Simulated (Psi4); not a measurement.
**HF/cc-pVTZ run of H2O3 (trioxidane)**

Aim: the vertical singlet–triplet gap of H2O3 (trioxidane) at HF/cc-pVTZ, from 2 runs. 

Program for the calculation: Psi4 1.11.

1 further run of the same task is left out (set aside as unsound or not needed). Runs told in other sessions of the task aren't counted.

## 1. The structure to begin with

H2O3: 5 atoms, total charge 0, spin state singlet. As SMILES, `OOO`. The coordinates come from a PBE0-D4/def2-TZVP relaxation. This is one conformer, not always the lowest.

Bond lengths: O1–O2 1.402 Å, O2–O3 1.402 Å, O1–H4 0.969 Å, O3–H5 0.969 Å. Angles: O1–O2–O3 107.8°, O2–O1–H4 102.4°, O2–O3–H5 102.4°.

## 2. The energy at HF/cc-pVTZ

Input file calc.in:

```
memory 2.2 GB

molecule {
  0 1
  O
  O 1 1.402313
  O 2 1.402321 1 107.838
  H 1 0.968624 2 102.41694 3 -81.61933
  H 3 0.968633 2 102.41669 1 -81.61954
  symmetry c1
  no_reorient
  no_com
}

set {
  puream        true
  e_convergence 1e-09
  d_convergence 1e-08
  scf_type      pk
}

E = energy('scf/cc-pVTZ')
print_variables()
```

On the command line:

```sh
$ psi4 -i calc.in -o calc.out -n 1
```

calc.out:

```text
[...]
  Running in c1 symmetry.
[...]
  Nuclear repulsion =   80.017889178975153
[...]
  Multiplicity = 1
[...]
  Nalpha       = 13
  Nbeta        = 13
[...]
    Number of basis functions: 118
[...]
   @RHF iter   1:  -225.55711386425119   -9.20103e-01   3.75572e-03 DIIS/ADIIS
[...]
   @RHF iter  12:  -225.63552313733209   -1.58877e-11   6.63418e-09 DIIS
[...]
    Orbital Energies [Eh]
    ---------------------
    Doubly Occupied:
       1A    -20.697061     2A    -20.640753     3A    -20.640728
       4A     -1.564675     5A     -1.372902     6A     -1.136863
       7A     -0.785708     8A     -0.697915     9A     -0.686421
      10A     -0.654805    11A     -0.516666    12A     -0.512316
      13A     -0.495663
[...]
  @RHF Final Energy:  -225.63552313733209
   => Energetics <=
    Nuclear Repulsion Energy =             80.0178891789751532
    One-Electron Energy =                -470.5018735248421535
    Two-Electron Energy =                 164.8484612085348999
    Total Energy =                       -225.6355231373320862
[...]
 Multipole Moments:
 ------------------------------------------------------------------------------------
     Multipole            Electronic (a.u.)      Nuclear  (a.u.)        Total (a.u.)
 ------------------------------------------------------------------------------------
 L = 1.  Multiply by 2.5417464519 to convert [e a0] to [Debye]
 Dipole X            :          0.0000046           -0.0000091           -0.0000045
 Dipole Y            :          0.3900019           -0.7405007           -0.3504988
 Dipole Z            :          0.2841909           -0.5396046           -0.2554137
 Magnitude           :                                                    0.4336884
[...]
```

Wall time 5.4 s (1 thread of Intel Xeon at 2.60GHz (Ice Lake), shared host); peak memory 0.58 GiB.

## 3. The triplet: energy and gradient at UHF/cc-pVTZ

Input file input.inp:

```
memory 2200 mb

molecule {
  0 3
  O     -0.181130     1.089000    -0.266140
  O      0.631550    -0.044720    -0.410060
  O      0.061330    -1.080520     0.343910
  H     -0.888310     0.920970    -0.906370
  H      0.376540    -0.884730     1.238650
  symmetry c1
}

set basis cc-pVTZ
set reference uhf
set puream true
set e_convergence 1e-09
set d_convergence 1e-08
set scf_type pk
set maxiter 100

E, wfn = gradient("hf", return_wfn=True)
oeprop(wfn, "MAYER_INDICES", "DIPOLE", "QUADRUPOLE")
print_variables()
```

On the command line:

```sh
$ psi4 input.inp input.out -n 1
```

input.out, shortened:

```text
[...]
  Running in c1 symmetry.
[...]
  Nuclear repulsion =   80.017886790618746
[...]
  Multiplicity = 3
[...]
  Nalpha       = 14
  Nbeta        = 12
[...]
    Number of basis functions: 118
[...]
   @UHF iter   1:  -225.31159600346791   -6.74585e-01   4.38127e-03 ADIIS/DIIS
[...]
   @UHF iter  25:  -225.44195607411888    2.39964e-10   8.28977e-09 DIIS
[...]
   @S^2 Observed:                2.064559075E+00
[...]
  @UHF Final Energy:  -225.44195607411888
   => Energetics <=
    Nuclear Repulsion Energy =             80.0178867906187463
    One-Electron Energy =                -470.3266266221585852
    Two-Electron Energy =                 164.8667837574209329
    Total Energy =                       -225.4419560741188775
  UHF NO Occupations:
  HONO-2 :   12  A 1.9736696
  HONO-1 :   13  A 1.0000000
  HONO-0 :   14  A 1.0000000
  LUNO+0 :   15  A 0.0263304
  LUNO+1 :   16  A 0.0021228
[...]
  -Total Gradient:
     Atom            X                  Y                   Z
    ------   -----------------  -----------------  -----------------
       1        0.085476769622    -0.162361942431     0.032364881577
       2       -0.105151193840     0.007776102485     0.068141092860
       3        0.020848878278     0.154509487111    -0.101279857015
       4       -0.012915453796    -0.007235823487    -0.017817622743
       5        0.011740999735     0.007312176322     0.018591505322
[...]
 Multipole Moments:
 ------------------------------------------------------------------------------------
     Multipole            Electronic (a.u.)      Nuclear  (a.u.)        Total (a.u.)
 ------------------------------------------------------------------------------------
 L = 1.  Multiply by 2.5417464519 to convert [e a0] to [Debye]
 Dipole X            :          0.7937580           -0.7671202            0.0266378
 Dipole Y            :         -0.0567182            0.0543230           -0.0023952
 Dipole Z            :         -0.5150838            0.4980865           -0.0169973
 Magnitude           :                                                    0.0316894
 L = 2.  Multiply by 1.3450342976 to convert [e a0^2] to [Debye ang]
 Quadrupole XX       :        -25.4635089           14.0237898          -11.4397191
 Quadrupole XY       :         11.4542129          -12.3231541           -0.8689412
[...]
```

It took 17 s on 1 thread of Intel Xeon at 2.60GHz (Ice Lake), shared host; peak memory 0.58 GiB.

## 4. Results

At HF/cc-pVTZ:

| quantity | value |
| --- | --- |
| singlet: total energy | -225.63552 Eh |
| singlet: dipole moment | 1.10 D |
| singlet: HOMO energy | -13.49 eV |
| singlet: LUMO energy | 3.92 eV |
| singlet: HOMO–LUMO gap | 17.41 eV |
| triplet: total energy | -225.44196 Eh |
| triplet: dipole moment | 0.08 D |
| triplet: HOMO energy (highest over α and β) | -7.64 eV |
| triplet: LUMO energy (lowest over α and β) | 1.82 eV |
| triplet: ⟨S²⟩ | 2.065 |
| triplet: largest force on an atom | 9.581 eV/Å |
| vertical energy of the triplet above the singlet | 5.267 eV |

What this shows: At this shape the triplet lies 5.27 eV (121 kcal/mol) above the singlet.
